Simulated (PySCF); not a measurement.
**PO (Phosphorus monoxide): UB2PLYP/cc-pVTZ**

What is the vertical ionisation energy of PO (Phosphorus monoxide) at UB2PLYP/cc-pVTZ? Input form: a Python script.

Program for the calculation: PySCF 2.14.0.

4 further runs of the same task are left out: 4 set aside as unsound or not needed.

### 1 Starting point

PO: 2 atoms, total charge 0, spin state doublet. SMILES: `O=[P]`. The shape is that of a PBE0-D4/def2-TZVP optimisation.

Bond lengths: O1–P2 1.474 Å.

### 2 The energy at UB2PLYP/cc-pVTZ

calc.py

```python
from pyscf import gto, dft, mp

system = gto.Mole()
system.atom = '''
O      0.000000     0.000000    -0.017858
P      0.000000     0.000000     2.767579
'''
system.spin = 1
system.basis = 'cc-pvtz'
system.charge = 0
system.verbose = 4
system.unit = 'bohr'
system.max_memory = 1860
system.build()

mf = dft.UKS(system, xc='0.53*HF + 0.47*B88, 0.73*LYP')
mf.grids.level = 5
mf.conv_tol = 1e-10
mf.kernel()
if not mf.converged:
    mf = mf.newton().run(mf.mo_coeff, mf.mo_occ)

pt = mp.MP2(mf, frozen=6).run()
etot = mf.e_tot + 0.27 * pt.e_corr
print('PT2 part  %.8f' % (0.27 * pt.e_corr))
print('Final energy', etot)
```

Launch:

```
OMP_NUM_THREADS=1 python calc.py
```

The program printed:

```text
PySCF version 2.14.0

[INPUT] num. atoms = 2
[INPUT] num. electrons = 23
[INPUT] charge = 0
[INPUT] spin (= nelec alpha-beta = 2S) = 1
[INPUT] symmetry False subgroup None
[INPUT] Mole.unit = bohr
[INPUT] Symbol           X                Y                Z      unit          X                Y                Z       unit  Magmom
[INPUT]  1 O      0.000000000000   0.000000000000  -0.009450046633 AA    0.000000000000   0.000000000000  -0.017858000000 Bohr   0.0
[INPUT]  2 P      0.000000000000   0.000000000000   1.464539736221 AA    0.000000000000   0.000000000000   2.767579000000 Bohr   0.0

nuclear repulsion = 43.0812113144185
number of shells = 18
number of NR pGTOs = 101
number of NR cGTOs = 64
basis = cc-pvtz
ecp = {}

[... 34 lines left out ...]
[... the frontier-level lines of each cycle are left out ...]
[... 3 lines left out ...]
[... 54 lines left out ...]
converged SCF energy = -416.29943154597  <S^2> = 0.75946416  2S+1 = 2.0094419
[... 1 line left out ...]
******** <class 'pyscf.mp.ump2.UMP2'> ********
nocc = (np.int64(6), np.int64(5)), nmo = (58, 58)
frozen orbitals 6
E(UMP2) = -416.746178249469  E_corr = -0.446746703498998
E(SCS-UMP2) = -416.734564807347  E_corr = -0.435133261377155
E_corr(same-spin) = -0.116495518640357
E_corr(oppo-spin) = -0.330251184858642
PT2 part  -0.12062161
Final energy -416.42005315591433
```

Run time: 7.2 s. Hardware: 1 thread of Arm Neoverse V2, shared host; peak memory 0.31 GiB.

### 3 The singlet cation, same level

calc.py

```python
from pyscf import gto, dft, mp

mol = gto.M(
    atom=[
    ('O', (0.000000, -0.000000, -0.009450)),
    ('P', (-0.000000, 0.000000, 1.464540)),
],
    max_memory=1860,
    basis='cc-pvtz',
    verbose=4,
    charge=1,
)

myscf = dft.RKS(mol)
myscf.xc = '0.53*HF + 0.47*B88, 0.73*LYP'
myscf.conv_tol = 1e-10
myscf.grids.level = 5
myscf.kernel()
if not myscf.converged:
    myscf = myscf.newton().run(myscf.mo_coeff, myscf.mo_occ)

pt = mp.MP2(myscf, frozen=6).run()
e_final = myscf.e_tot + 0.27 * pt.e_corr
print('PT2 part  %.8f' % (0.27 * pt.e_corr))
print('Final energy', e_final)
```

Launch:

```
OMP_NUM_THREADS=1 python calc.py
```

The program printed:

```text
PySCF version 2.14.0

[INPUT] num. atoms = 2
[INPUT] num. electrons = 22
[INPUT] charge = 1
[INPUT] spin (= nelec alpha-beta = 2S) = 0
[INPUT] symmetry False subgroup None
[INPUT] Mole.unit = angstrom
[INPUT] Symbol           X                Y                Z      unit          X                Y                Z       unit  Magmom
[INPUT]  1 O      0.000000000000   0.000000000000  -0.009450000000 AA    0.000000000000   0.000000000000  -0.017857911877 Bohr   0.0
[INPUT]  2 P      0.000000000000   0.000000000000   1.464540000000 AA    0.000000000000   0.000000000000   2.767579498471 Bohr   0.0

nuclear repulsion = 43.0812049677406
number of shells = 18
number of NR pGTOs = 101
number of NR cGTOs = 64
basis = cc-pvtz
ecp = {}

[... 55 lines left out ...]
converged SCF energy = -415.986773640361
[... 1 line left out ...]
******** <class 'pyscf.mp.mp2.RMP2'> ********
nocc = 5, nmo = 58
frozen orbitals 6
E(RMP2) = -416.461065088039  E_corr = -0.474291447677542
E(SCS-RMP2) = -416.449018800954  E_corr = -0.462245160592667
E_corr(same-spin) = -0.123351434561982
E_corr(oppo-spin) = -0.350940013115561
PT2 part  -0.12805869
Final energy -416.11483233123425
```

It took 3.6 s on 1 thread of Arm Neoverse V2, shared host; peak memory 0.3 GiB.

### 4 Summary of results

At UB2PLYP/cc-pVTZ, 6 core orbitals frozen:

| quantity | value |
| --- | --- |
| doublet PO: total energy | -416.42005 Eh |
| doublet PO: dipole moment (SCF part) | 2.27 D |
| doublet PO: HOMO energy (SCF part's orbitals) (highest over α and β) | -6.94 eV |
| doublet PO: LUMO energy (SCF part's orbitals) (lowest over α and β) | -1.86 eV |
| doublet PO: ⟨S²⟩ | 0.759 |
| singlet cation: total energy | -416.11483 Eh |
| singlet cation: HOMO energy (SCF part's orbitals) | -20.75 eV |
| singlet cation: LUMO energy (SCF part's orbitals) | -10.05 eV |
| singlet cation: HOMO–LUMO gap (SCF part's orbitals) | 10.70 eV |
| vertical ionisation energy (to the singlet cation) | 8.305 eV |

**Reading.** The vertical ionisation energy comes to 8.31 eV (192 kcal/mol). 
